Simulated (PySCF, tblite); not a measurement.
# C2H2ClF: bond homolysis, part 3 of 3

tblite 0.8.0 and PySCF 2.14.0. Atoms count from 0. The steps go on from the part before.

## 27. Harmonic vibrations (C2HClF radical, F/C=[C]/Cl): PBE0-D3(BJ)/def2-SVP

The job: settings as JSON, then the geometry in Å.

```
{"job": {"xc": "PBE0", "basis": "def2-SVP", "d3": "d3bj", "grid": 2, "kind": "hessian"}, "charge": 0, "multiplicity": 2}
F     -1.643154     0.711772     0.159891
C     -0.683250    -0.197378     0.036927
C      0.591539     0.133330    -0.060321
Cl     1.999701    -0.733475    -0.226452
H     -1.051970    -1.231226     0.025616
```

Log:

```text
coarse grid: 5504 points
cycle   1  E = -636.0158696491  dE =  5.304e-01  |g| = 2.938e-01  |ddm| = 1.837e+00
cycle   2  E = -635.9899632487  dE =  2.591e-02  |g| = 4.213e-01  |ddm| = 6.139e-01
cycle   3  E = -636.0497063859  dE = -5.974e-02  |g| = 4.381e-02  |ddm| = 3.903e-01
cycle   4  E = -636.0504071478  dE = -7.008e-04  |g| = 2.690e-02  |ddm| = 6.478e-02
cycle   5  E = -636.0508358141  dE = -4.287e-04  |g| = 1.011e-02  |ddm| = 3.388e-02
cycle   6  E = -636.0509529410  dE = -1.171e-04  |g| = 3.143e-03  |ddm| = 1.824e-02
cycle   7  E = -636.0509910186  dE = -3.808e-05  |g| = 2.197e-03  |ddm| = 1.321e-02
cycle   8  E = -636.0510061380  dE = -1.512e-05  |g| = 1.151e-03  |ddm| = 8.728e-03
cycle   9  E = -636.0510113685  dE = -5.231e-06  |g| = 4.385e-04  |ddm| = 6.825e-03
final grid: 51144 points
cycle  10  E = -636.1203425608  dE = -9.884e-06  |g| = 2.741e-03  |ddm| = 7.914e-03
cycle  11  E = -636.1203403548  dE =  2.206e-06  |g| = 3.722e-03  |ddm| = 5.540e-03
cycle  12  E = -636.1203462769  dE = -5.922e-06  |g| = 3.324e-04  |ddm| = 3.292e-03
cycle  13  E = -636.1203463359  dE = -5.899e-08  |g| = 1.009e-04  |ddm| = 4.306e-04
cycle  14  E = -636.1203463520  dE = -1.606e-08  |g| = 8.458e-05  |ddm| = 2.468e-04
cycle  15  E = -636.1203463636  dE = -1.166e-08  |g| = 3.856e-05  |ddm| = 2.105e-04
cycle  16  E = -636.1203463689  dE = -5.210e-09  |g| = 2.601e-05  |ddm| = 1.770e-04
cycle  17  E = -636.1203463703  dE = -1.402e-09  |g| = 8.581e-06  |ddm| = 9.027e-05
cycle  18  E = -636.1203463706  dE = -3.184e-10  |g| = 2.489e-06  |ddm| = 5.842e-05
cycle  19  E = -636.1203463706  dE = -8.868e-12  |g| = 5.384e-07  |ddm| = 1.076e-05
converged SCF energy = -636.1203463706

mode    cm-1
  1     236.6
  2     251.5
  3     459.8
  4     798.0
  5     899.8
  6    1201.1
  7    1284.2
  8    1773.5
  9    3173.8
ZPE 60.282  H(298)-E 73.896  G(298)-E -12.399 kJ/mol  S 289.43 J/(mol K)
```

Wall time 40 s (1 thread of Arm Neoverse V2, shared host); peak memory 0.95 GiB.

Zero-point energy 60.28 kJ/mol (xTB gave 55.26).

## 28. Single point (C₂HClF radical, F/C=[C]/Cl): M06-2X/def2-TZVP

Geometry: PBE0-D3(BJ)/def2-SVP.

The job: settings as JSON, then the geometry in Å.

```
{"job": {"kind": "sp", "xc": "M06-2X", "basis": "def2-TZVP", "grid": 3}, "charge": 0, "multiplicity": 2}
F     -1.643154     0.711772     0.159891
C     -0.683250    -0.197378     0.036927
C      0.591539     0.133330    -0.060321
Cl     1.999701    -0.733475    -0.226452
H     -1.051970    -1.231226     0.025616
```

Log:

```text
coarse grid: 24448 points
cycle   1  E = -636.6940283911  dE =  6.427e-01  |g| = 3.108e-01  |ddm| = 1.407e+00
cycle   2  E = -636.6950534539  dE = -1.025e-03  |g| = 3.549e-01  |ddm| = 4.012e-01
cycle   3  E = -636.7362554692  dE = -4.120e-02  |g| = 4.217e-02  |ddm| = 1.969e-01
cycle   4  E = -636.7373503202  dE = -1.095e-03  |g| = 1.830e-02  |ddm| = 4.564e-02
cycle   5  E = -636.7376923354  dE = -3.420e-04  |g| = 1.221e-02  |ddm| = 2.659e-02
cycle   6  E = -636.7378567361  dE = -1.644e-04  |g| = 4.609e-03  |ddm| = 1.641e-02
cycle   7  E = -636.7379137971  dE = -5.706e-05  |g| = 2.138e-03  |ddm| = 1.237e-02
cycle   8  E = -636.7379273368  dE = -1.354e-05  |g| = 1.011e-03  |ddm| = 6.416e-03
cycle   9  E = -636.7379303860  dE = -3.049e-06  |g| = 5.813e-04  |ddm| = 2.730e-03
final grid: 71192 points
cycle  10  E = -636.7391554209  dE = -8.458e-06  |g| = 1.390e-03  |ddm| = 7.925e-03
cycle  11  E = -636.7391559760  dE = -5.551e-07  |g| = 9.474e-04  |ddm| = 1.621e-03
cycle  12  E = -636.7391562709  dE = -2.948e-07  |g| = 2.980e-04  |ddm| = 6.972e-04
cycle  13  E = -636.7391563484  dE = -7.755e-08  |g| = 1.459e-04  |ddm| = 3.174e-04
cycle  14  E = -636.7391564018  dE = -5.334e-08  |g| = 6.934e-05  |ddm| = 3.319e-04
cycle  15  E = -636.7391564198  dE = -1.806e-08  |g| = 4.876e-05  |ddm| = 2.307e-04
cycle  16  E = -636.7391564246  dE = -4.764e-09  |g| = 1.506e-05  |ddm| = 1.229e-04
converged SCF energy = -636.7391564246
```

Wall time 14 s (1 thread of Arm Neoverse V2, shared host); peak memory 0.57 GiB.

## 29. Bond homolysis: M06-2X/def2-TZVP

This step combines the energies above: geometries from PBE0-D3(BJ)/def2-SVP, zero-point and thermal terms from PBE0-D3(BJ)/def2-SVP.

The job: settings as JSON, then the geometry in Å.

```
{"job": {"kind": "bd", "cap": 8, "geom": {"xc": "PBE0", "basis": "def2-SVP", "d3": "d3bj", "grid": 1}, "hess": 1, "level": {"xc": "M06-2X", "basis": "def2-TZVP", "grid": 3}}, "charge": 0, "multiplicity": 1}
F     -1.687142     0.653119     0.169979
C     -0.667354    -0.184829     0.042962
C      0.583273     0.260706    -0.046840
Cl     1.916466    -0.811379    -0.209840
H     -0.954130    -1.240090     0.023400
H      0.823466     1.325641    -0.023352
```

Output (the driver's rows laid out field by field):

```text
homolysis bond by bond, M06-2X/def2-TZVP // PBE0-D3(BJ)/def2-SVP

row 1
  atoms                   1 4
  elements                C H
  length                  1.0937
  fragments               formula C2HClF, charge 0, multiplicity 2, smiles F/[C]=C/Cl, kept yes, pieces 1, point_group Cs, largest_spin C 0.972; formula H, charge 0, multiplicity 2, smiles [H], kept yes, pieces 1
  electronic              499.41
  zero_kelvin             465.55
  enthalpy                471.79
  free_energy             436.12

row 2
  atoms                   2 3
  elements                C Cl
  length                  1.7185
  fragments               formula C2H2F, charge 0, multiplicity 2, smiles [CH]=CF, kept yes, pieces 1, point_group Cs, largest_spin C 1.074; formula Cl, charge 0, multiplicity 2, smiles [Cl], kept yes, pieces 1
  electronic              409.12
  zero_kelvin             396.11
  enthalpy                400.21
  free_energy             358.02

row 3
  atoms                   0 1
  elements                F C
  length                  1.326
  fragments               formula F, charge 0, multiplicity 2, smiles [F], kept yes, pieces 1; formula C2H2Cl, charge 0, multiplicity 2, smiles [CH]=CCl, kept yes, pieces 1, point_group Cs, largest_spin C 1.046
  electronic              521.58
  zero_kelvin             504.49
  enthalpy                509.06
  free_energy             465.67

row 4
  atoms                   2 5
  elements                C H
  length                  1.0919
  fragments               formula C2HClF, charge 0, multiplicity 2, smiles F/C=[C]/Cl, kept yes, pieces 1, point_group Cs, largest_spin C 0.945; formula H, charge 0, multiplicity 2, smiles [H], kept yes, pieces 1
  electronic              488.67
  zero_kelvin             455.39
  enthalpy                461.68
  free_energy             425.95
```

Wall time 4.1 min (1 thread of Arm Neoverse V2, shared host); peak memory 0.57 GiB.

Some single points behind these values are not shown above.

Dissociation energies (kJ/mol, gas phase, 298 K for the thermal columns):

```csv
bond,fragments,electronic,enthalpy,free energy
C1–H4,F/[C]=C/Cl + [H],499.4,471.8,436.1
C2–Cl3,[CH]=CF + [Cl],409.1,400.2,358.0
F0–C1,[F] + [CH]=CCl,521.6,509.1,465.7
C2–H5,F/C=[C]/Cl + [H],488.7,461.7,425.9
```

## 30. Single point (C2H2ClF): PBE00/def2-SVP

Geometry: PBE0-D3(BJ)/def2-SVP.

The job: settings as JSON, then the geometry in Å.

```
{"job": {"kind": "sp", "xc": "PBE00", "basis": "def2-SVP", "grid": 2}, "charge": 0, "multiplicity": 1}
F     -1.687142     0.653119     0.169979
C     -0.667354    -0.184829     0.042962
C      0.583273     0.260706    -0.046840
Cl     1.916466    -0.811379    -0.209840
H     -0.954130    -1.240090     0.023400
H      0.823466     1.325641    -0.023352
```

Log:

```text
KeyError: "LibXCFunctional: name 'PBE00' not found."
```

Hardware: 1 thread of Arm Neoverse V2, shared host.

Diagnosis: No functional is called PBE00: the name is misspelt. The remedy is to type the name correctly.

## 31. Bond homolysis: PBE00/def2-SVP

This step combines the energies above: geometries from PBE0-D3(BJ)/def2-SVP, zero-point and thermal terms from PBE0-D3(BJ)/def2-SVP.

The job: settings as JSON, then the geometry in Å.

```
{"job": {"kind": "bd", "cap": 8, "geom": {"xc": "PBE0", "basis": "def2-SVP", "d3": "d3bj", "grid": 1}, "hess": 1, "level": {"xc": "PBE00", "basis": "def2-SVP"}}, "charge": 0, "multiplicity": 1}
F     -1.687142     0.653119     0.169979
C     -0.667354    -0.184829     0.042962
C      0.583273     0.260706    -0.046840
Cl     1.916466    -0.811379    -0.209840
H     -0.954130    -1.240090     0.023400
H      0.823466     1.325641    -0.023352
```

Log:

```text
homolysis bond by bond, PBE00/def2-SVP // PBE0-D3(BJ)/def2-SVP
```

Run time: 0.03 s. Hardware: 1 thread of Arm Neoverse V2, shared host.


## 32. Outcome

What follows sums up all 3 parts.

```
                                     quantity                               value
    strongest single infrared mode (GFN2-xTB)               1105 cm⁻¹, 185 km/mol
                 zero-point energy (GFN2-xTB)                       21.1 kcal/mol
                                  point group                                  Cs
         rotational constants (main isotopes)               54.70, 2.47, 2.36 GHz
 bond enthalpy (ΔH), C1–H4 (M06-2X/def2-TZVP)                        471.8 kJ/mol
bond enthalpy (ΔH), C2–Cl3 (M06-2X/def2-TZVP)                        400.2 kJ/mol
 bond enthalpy (ΔH), F0–C1 (M06-2X/def2-TZVP)                        509.1 kJ/mol
 bond enthalpy (ΔH), C2–H5 (M06-2X/def2-TZVP)                        461.7 kJ/mol
                                         runs  2 failed, 0 ended on unsound input
```

In words: All 12 modes are real, so the xTB geometry is a minimum. The strongest single mode, at 1105 cm⁻¹, moves mainly C1 and F0. Unscaled tight-binding wavenumbers are off by several per cent, some by more. Its intensities can rank the bands wrongly. Over 6 steps the energy fell by 0.016 eV; of the close pairs, C1–H4 changed most, 1.079 to 1.094 Å (PBE0/def2-SVP). At M06-2X/def2-TZVP the bond enthalpy (ΔH) runs from 400.2 kJ/mol (C2–Cl3) to 509.1 kJ/mol (F0–C1).
